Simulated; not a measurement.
Reaction (substitution at a C–N bond): `O/C=N/CF` + NH₃ → `NCF` + `N=CO`

Calculated with an electronic-structure code (gas phase, PBE0-D4/def2-TZVP geometries, no zero-point term in ΔE). CBS: MP2 limit from def2 TZ/QZ plus the TZ coupled-cluster correction, frozen cores. This one scheme is used for every species. Functionals use def2-TZVPP. Each species was taken in one conformer, which may not be the lowest.

`O/C=N/CF`:

Z-matrix (Å, degrees):
```
C
F 1 1.390
N 1 1.410 2 114.3
H 1 1.094 2 106.9 3 -121.4
H 1 1.094 2 106.9 3 121.4
C 3 1.256 1 120.9 2 0.0
O 6 1.336 3 122.1 1 180.0
H 6 1.088 3 126.1 1 -0.0
H 7 0.967 6 107.1 3 -0.0
```

NH₃:

```xyz
4

N    -0.281   -0.018   -0.007
H     0.126   -0.744    0.569
H     0.125   -0.108   -0.930
H     0.030    0.870    0.369
```

`NCF`:

```xyz
7

N    -0.051   -0.088    0.888
C     0.026   -0.209   -0.507
F     0.080    1.023   -1.180
H     0.760    0.363    1.287
H    -0.889    0.385    1.194
H     0.932   -0.749   -0.790
H    -0.857   -0.725   -0.891
```

`N=CO`:

Cartesian coordinates in Å:
```
N 0.398 -0.374 -0.882
C 0.102 0.229 0.182
O -0.979 -0.088 0.901
H 1.248 -0.002 -1.292
H 0.646 1.051 0.653
H -1.416 -0.816 0.437
```

| level | ΔE (kJ/mol) |
| --- | --- |
| PBE-D4 | -3.2 |
| PBE0-D4 | -2.9 |
| CAM-B3LYP-D4 | -3.7 |
| B2PLYP | -4.4 |
| PBE | -4.9 |
| r2SCANh | -2.9 |
| HF/def2-SVP | -8.1 |
| SCS-MP2/def2-QZVPP | -2.6 |

(1) What does CCSD(T)/CBS give? (An estimate is asked.)

Largest T1 diagnostic among the species: 0.014.

## Answers

(1) The program gave: -2.0 kJ/mol. The listed levels differ from it by -1.2, -0.9, -1.7, -2.4, -2.9, -0.9, -6.1, -0.6 kJ/mol.

In def2-TZVPP, CCSD(T) changes the Hartree–Fock value by +4.2 kJ/mol (the triples alone add +0.9 kJ/mol) and MP2 changes it by +4.9 kJ/mol. Leaving LDA and LC-ωPBE aside and taking each functional with its dispersion term where it has one, the values, not all of them listed here, spread over 3.2 kJ/mol, from B2PLYP to B97M-V. LDA lies +3.7 kJ/mol from PBE without D4.

CCSD(T)/CBS has its own doubt, a few kJ/mol and more with outer-core shells, so smaller differences from it don't rank the levels.

Wall times of runs on species here (4 to 9 atoms): CCSD(T)/def2-SVP single point (4 runs), 0.51 to 5.5 s each; LC-wPBE/def2-TZVPP single point (4 runs), 0.75 to 2.8 s each; CAM-B3LYP-D4/def2-TZVPP single point (4 runs), 0.56 to 3.6 s each; PBE0-D4/def2-TZVP relaxation (4 runs), 2.4 to 29 s each; MP2/def2-QZVPP single point (2 runs), 6 to 23 s each; CCSD(T)/def2-QZVPP single point (2 runs), 10 s to 9.2 min each. They ran on 2 threads of various AMD EPYC and Arm Neoverse processors. The hosts were shared, so the times are rough. The program was a development build.
